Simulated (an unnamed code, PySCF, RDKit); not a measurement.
Pair of molecules: C2H4 (SMILES C=C) (first 6 atoms) with C2H2 (SMILES C#C); geometry from B3LYP-D3(BJ)/def2-TZVP, rigid monomers moved along the line of their centres of mass till C2···H9 is 3.19 Å.
(charge 0, multiplicity 1):
```xyz
10

C     -0.71717    -0.18806    -0.11772
C      0.60375    -0.08715    -0.16159
H     -1.35697     0.68497    -0.16386
H     -1.21262    -1.14800    -0.03566
H      1.24347    -0.96033    -0.11735
H      1.09922     0.87263    -0.24540
C      0.07783     0.18944     4.03131
C      0.12032     0.28823     5.22397
H      0.04015     0.10198     2.97021
H      0.15819     0.37557     6.28225
```

Monomers are frozen at their geometry in the pair; levels with a basis set take the counterpoise correction. Rows marked so take none.

Rows in 6-31G* carry no dispersion term and start afresh at each structure (6-31G* with six Cartesian d functions). MP2/6-31G* freezes PySCF's default core.

Codes used: unnamed code (Gaussian basis) for Hartree–Fock, density functionals and correlated methods; PySCF for 6-31G* rows, the dispersion terms; RDKit for the force fields. Values without a source in brackets are computed.

Task: One of these levels gives -7.5 kJ/mol for the interaction energy. Which?
A. PBE-D4/def2-TZVPPD
B. MMFF94
C. MP2/6-31G* (no counterpoise)

Result: C, MP2/6-31G* (no counterpoise). The others give -2.5 (MMFF94), -6.1 (PBE-D4/def2-TZVPPD)

The unnamed code is a quantum-chemistry and plane-wave program.
